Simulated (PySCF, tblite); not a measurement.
Isomers of C4H8O. Computed with GFN2-xTB (tblite): harmonic, unscaled wavenumbers at the GFN2-xTB geometry, gas phase. This tight-binding method is rough: wavenumbers can miss measured ones by several per cent, in bad cases by 10 to 20. One conformer each.

Electronic energies: PBE0/pcSseg-1 single points on the GFN2-xTB geometries (PySCF, gas phase).

```csv
SMILES,"electronic energy, lowest = 0 (kJ/mol)"
OC1CCC1,48.5
C=CCOC,93.8
C[C@@H]1O[C@H]1C,50.4
C=COCC,54.4
C1CCOC1,0.0
```

Task: How do GFN2-xTB zero-point energies change the relative energies?

Result: 
| SMILES | ZPE (kJ/mol) | of it from modes above 1550 cm⁻¹ | electronic (kJ/mol) | with ZPE, lowest = 0 (kJ/mol) | lowest mode (cm⁻¹) | rings |
| --- | --- | --- | --- | --- | --- | --- |
| C1CCOC1 | 299.0 | 141.7 | 0.0 | 0.0 | 10 | 1 |
| OC1CCC1 | 296.9 | 146.7 | 48.5 | 46.4 | 107 | 1 |
| C[C@@H]1O[C@H]1C | 293.4 | 144.6 | 50.4 | 44.8 | 148 | 1 |
| C=COCC | 290.4 | 155.4 | 54.4 | 45.8 | 91 | 0 |
| C=CCOC | 288.3 | 153.4 | 93.8 | 83.1 | 68 | 0 |

The zero-point energies span 10.7 kJ/mol, from `C=CCOC` to `C1CCOC1`. The lowest isomer stays, but the order above it changes.

Task: And how do the electronic energies of GFN2-xTB itself compare?

Result: `C1CCOC1` 0.0; `OC1CCC1` 53.6; `C[C@@H]1O[C@H]1C` 52.4; `C=COCC` 87.9; `C=CCOC` 124.3 kJ/mol, lowest = 0. Against the energies above, taken from the same isomer `C1CCOC1`, the largest difference is 33.5 kJ/mol.

Task: What do entropy and thermal enthalpy add at 298.15 K and 1 bar (rigid rotor, harmonic oscillator, one conformer each)?

Result: 
| SMILES | point group | symmetry number | S (J/(mol K)) | H − H(0) (kJ/mol) | ZPE + H − H(0) − TS (kJ/mol) |
| --- | --- | --- | --- | --- | --- |
| OC1CCC1 | C1 | 1 | 302.9 | 16.32 | 222.9 |
| C[C@@H]1O[C@H]1C | C2 | 2 | 308.9 | 18.16 | 219.4 |
| C=COCC | Cs | 1 | 321.3 | 18.89 | 213.5 |
| C=CCOC | C1 | 1 | 327.4 | 19.24 | 209.9 |

Not tabulated: `C1CCOC1` (lowest mode only 10 cm⁻¹).

Cost: 5 of the runs behind this (PBE0/pcSseg-1 NMR shielding; inputs of 13 atoms) took 7.8 to 26 s of wall time each (median 18 s), on one thread (processor not recorded).
